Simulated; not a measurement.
CH$_{2}$Cl$_{2}$, triplet, at the geometry of the source list (a higher spin typed on purpose: for a closed-shell molecule this is an excited state); MP2/def2-SVP run with an electronic-structure code.

Here is a job for the program.
Input:
```yaml
crystal:
  periodic: [false, false, false]
  atoms:
    - {symbol: Cl, position_ang: [-1.44920000, 0.86250000, -0.04120000]}
    - {symbol: C, position_ang: [-0.00220000, -0.15550000, 0.00900000]}
    - {symbol: Cl, position_ang: [1.47330000, 0.81980000, -0.05570000]}
    - {symbol: H, position_ang: [-0.00570000, -0.71150000, 0.94580000]}
    - {symbol: H, position_ang: [-0.01620000, -0.81530000, -0.85780000]}
basis:
  gaussian:
    orbitals: def2-SVP
magnetization: {spin_polarized: true, initial_magnetization: 2}
correlation: {method: mp2, electrons: outside_noble_gas}
accuracy: high
```

Output, abridged:

```
Functional definition: HF
1262 factors; integrals over basis functions are off by at most 3.6e-9 eV
mean field evaluation 1: about -26051.0977 eV, gradient 9.3e0 eV
mean field evaluation 2: about -26051.1078 eV, gradient 9.3e0 eV
mean field evaluation 4: about -26051.9204 eV, gradient 2.0e0 eV
mean field evaluation 8: about -26052.0351 eV, gradient 2.1e-1 eV
mean field evaluation 16: about -26051.6968 eV, gradient 9.7e0 eV
mean field evaluation 32: about -26053.2691 eV, gradient 1.0e-1 eV
mean field evaluation 64: about -26053.2722 eV, gradient 3.5e-6 eV
mean field evaluation 96: about -26052.9402 eV, gradient 1.8e0 eV
mean field evaluation 128: about -26052.0371 eV, gradient 4.4e-2 eV
mean field -26053.27269456 eV, -957.4401119824 hartree, gradient 3.3e-8 eV, S^2 2.014299; 10 other end points of the search recorded, 0 dependent functions left out
11 core orbitals not correlated
reference -26053.27269456 eV, -957.4401119824 hartree; 11, 9 occupied and 38, 40 virtual orbitals, 1262 factors
second order -10.64547467 eV of doubles, -0.00000000 eV of singles
Total energy: -26063.91816923 eV, -957.8313259609 hartree
```
